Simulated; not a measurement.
Dimer: C2H2 (SMILES C#C) (first 4 atoms) with C2H2 (SMILES C#C); geometry from B3LYP-D3(BJ)/def2-TZVP.
(charge 0, multiplicity 1):
```csv
atom,x (Å),y (Å),z (Å)
C,0.7375,-0.1307,-0.6673
C,-0.4347,0.0978,-0.7500
H,1.7786,-0.3337,-0.5954
H,-1.4755,0.3007,-0.8253
C,-0.1094,0.0111,3.0131
C,-0.1944,0.0196,4.2076
H,-0.0340,0.0034,1.9506
H,-0.2697,0.0269,5.2674
```

Monomers are frozen at their geometry in the pair; levels with a basis set take the counterpoise correction.

Frozen-core correlation.

Programs: an electronic-structure code (Gaussian basis) for Hartree–Fock, density functionals and correlated methods. Values without a source in brackets are computed.

### Question
Estimate the interaction energy that HF/aug-cc-pVQZ returns for this input.

### Answer
-18 meV

### Question
Estimate the interaction energy that wB97M-V/def2-TZVPPD returns for this input.

### Answer
-64 meV

### Question
What interaction energy does SCS-MP2/aug-cc-pVTZ give?

### Answer
-52 meV

The program is a quantum-chemistry and plane-wave code.
